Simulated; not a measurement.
`COCSC` + H–F → `CSCF` + CH₃OH  (substitution at a C–O bond)

Computed with an electronic-structure code on PBE0-D4/def2-TZVP structures; ΔE is electronic, products minus reactants. CBS: MP2 limit from def2 TZ/QZ plus the TZ coupled-cluster correction, frozen cores. This one scheme is used for every species. Functionals use def2-TZVPP. B3LYP here is the variant with VWN-RPA as its local correlation; programs differ in this. One conformer a species, not always the lowest.

Q: Is it downhill or uphill in electronic energy at CCSD(T)/CBS, and by how much? (Best estimate.)

A: the program gave: Uphill: ΔE = +0.25 eV.

Q: What do these levels give: PBE0-D4, B3LYP-D4, BHLYP-D4, B2PLYP, revPBE, BHLYP, RPA@PBE/def2-TZVPP, HF/def2-SVP, CCSD/def2-SVP, HF/def2-TZVPP, MP2/CBS(def2), CCSD/CBS(def2)? (Best estimate.)

A: Computed: PBE0-D4 0.20, B3LYP-D4 0.17, BHLYP-D4 0.16, B2PLYP 0.15, revPBE 0.06, BHLYP 0.08, RPA@PBE/def2-TZVPP 0.20, HF/def2-SVP 0.07, CCSD/def2-SVP 0.23, HF/def2-TZVPP 0.02, MP2/CBS(def2) 0.32, CCSD/CBS(def2) 0.22 eV.

Q: What do rigid-rotor, harmonic-oscillator terms from PBE0-D4/def2-TZVP frequencies (298.15 K, 1 bar) make of the CCSD(T)/CBS value? (Best estimate.)

A: The calculation gave: ΔZPE = +0.04 eV, ΔH = +0.27 eV, ΔS = 28 J/(mol·K), ΔG = +0.19 eV.

Largest T1 diagnostic among the species: 0.011.

In def2-TZVPP, CCSD(T) changes the Hartree–Fock value by +0.23 eV (the triples alone add +0.04 eV) and MP2 changes it by +0.30 eV. Leaving LDA and LC-ωPBE aside and taking each functional with its dispersion term where it has one, the values, not all of them listed here, spread over 0.09 eV, from B97M-V to revPBE-D4. LDA lies +0.14 eV from PBE without D4.

Wall times of runs on species here (2 to 13 atoms): revPBE-D4/def2-TZVPP single point (4 runs), 0.15 to 2.6 s each; PBE0-D4/def2-TZVPP single point (4 runs), 0.15 to 3.5 s each; B97M-V/def2-TZVPP single point (4 runs), 0.45 to 13 s each; PBE0-D4/def2-TZVP vibrational analysis (4 runs), 1.2 s to 3.2 min each. They ran on 2 to 4 threads of Arm Neoverse V1 (where recorded). Some hosts were shared with other jobs. The program was a development build.
